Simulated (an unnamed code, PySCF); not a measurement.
Size of the dipole moment: 7 cases among organics with oxygen, in D, species as SMILES. Conventions: spin-orbit terms left out; non-relativistic; six Cartesian d functions in 6-31G* and its kin unless marked 5d; dispersion terms only where a functional's name holds one. First-principles rows: single points at B3LYP-D3(BJ) geometries (unnamed code).

Measured values: NIST CCCBDB, as tabulated in the package chemicals; dipoles are vibrational averages and may belong to another conformer or a mix. 

| species | atoms | measured | error of B3LYP/STO-3G (unnamed code) | error of PBE/6-31G* (unnamed code) | error of B3LYP/6-31G (unnamed code) | error of B3PW91/6-31G* (5d) (PySCF) |
|---|---|---|---|---|---|---|
| C=C=O | 5 | 1.42 | -0.90 | -0.11 | 0.24 | 0.02 |
| CO (CH4O) | 6 | 1.70 | -0.33 | -0.08 | 0.34 | 0.01 |
| COC=O [methyl formate] | 8 | 1.77 | -0.43 | 0.05 | 0.07 | 0.09 |
| CC(O)=O | 8 | 1.70 | -0.77 | -0.18 | -0.21 | -0.12 |
| C[C@H]1CO1 | 10 | 2.01 | -0.74 | -0.19 | 0.31 | -0.01 |
| COCC [methoxyethane] | 12 | 1.23 | -0.20 | -0.18 | 0.23 | -0.06 |
| CC(C)CO | 15 | 1.64 | -0.41 | -0.27 | 0.09 | -0.18 |

| level | cases | mean signed error | mean absolute error | median absolute error | largest absolute error |
|---|---|---|---|---|---|
| B3LYP/STO-3G (unnamed code) | 7 | -0.540 | 0.540 | 0.430 | 0.90 |
| PBE/6-31G* (unnamed code) | 7 | -0.137 | 0.151 | 0.180 | 0.27 |
| B3LYP/6-31G (unnamed code) | 7 | 0.153 | 0.213 | 0.230 | 0.34 |
| B3PW91/6-31G* (5d) (PySCF) | 7 | -0.036 | 0.070 | 0.060 | 0.18 |

B3LYP/STO-3G lies above in 0 of 7 cases and within 0.1 D in 0; mean signed error -0.540 D, mean absolute 0.540 D (0.607 over the 4 cases of up to 8 atoms, 0.450 over the larger). These figures hold for the species listed.

How the rows were picked: cases drawn at random among the computed members of the class that have a tabulated value. The batch they came from held 17 cases of this property in the class: 16 with a tabulated value, 0 with clean coupled cluster alone, 1 with neither, which enter no statistics. The levels are drawn from those run on every case listed, the commonest habits more often. No case is left out for the size of its miss. Left out are saddle points of the reference geometry, anions that the best level run finds unbound, excited spin states, species near biochemistry, 298 K rows of species without real B3LYP wavenumbers, cases with under five habitual levels, runs that failed or that the program found above a lower state of the same kind, table entries that another table contradicts, and a share of species set aside by lot.
